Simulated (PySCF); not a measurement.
Geometries of 3 isomers of C3H3F3, from PBE0-D3(BJ)/def2-SVP geometry optimisation, gas phase (PySCF 2.14.0). One conformer each, no zero-point energy, no frequencies.

**Question.** Which is lowest in electronic energy at this level?
A.
```xyz
9
angstrom
F      1.837   -0.021   -0.644
C      0.830   -0.108    0.247
C     -0.357    0.822    0.065
C     -0.475   -0.629   -0.220
F     -0.594   -1.037   -1.482
F     -1.196   -1.401    0.599
H      1.161   -0.352    1.262
H     -0.840    1.234    0.954
H     -0.311    1.474   -0.812
```
B.
```xyz
9
angstrom
C     -1.342    0.105   -0.325
C     -0.266    0.356    0.413
C      1.074   -0.247    0.138
F      1.047   -1.117   -0.872
F      1.970    0.699   -0.168
F      1.538   -0.891    1.215
H     -2.304    0.568   -0.094
H     -1.295   -0.573   -1.181
H     -0.288    1.030    1.274
```
C.
```xyz
9
angstrom
F      2.526   -0.170   -0.443
C      1.284    0.273   -0.340
C      0.283   -0.505    0.056
C     -1.115   -0.001    0.173
F     -1.569   -0.180    1.436
F     -1.181    1.321   -0.108
H      1.176    1.326   -0.613
H      0.462   -1.553    0.308
H     -1.812   -0.526   -0.506
```

**Answer.** B. That is `C=CC(F)(F)F`, 14.4 kcal/mol below the next.

```csv
SMILES,atoms numbered as above,E (Eh),relative (kcal/mol),relative (kJ/mol),dipole (D)
C=CC(F)(F)F,[CH2:1]=[CH:2][C:3]([F:4])([F:5])[F:6],-414.90804,0.0,0.0,2.23
F/C=C/C(F)F,[F:1]/[CH:2]=[CH:3]/[CH:4]([F:5])[F:6],-414.88506,14.4,60.3,1.35
F[C@H]1CC1(F)F,[F:1][C@H:2]1[CH2:3][C:4]1([F:5])[F:6],-414.86958,24.1,101.0,2.05
```

As drawn, the lowest has a C=C bond outside aromatic rings, which the highest lacks; the highest has a three-membered ring, which the lowest lacks.

Cost: 3 timed runs behind this (PBE0-D3(BJ)/def2-SVP geometry optimisation; inputs of 9 atoms) took 24 to 30 s of wall time each, on one thread of Arm Neoverse V1 or Arm Neoverse V2. The hosts were shared with other jobs.
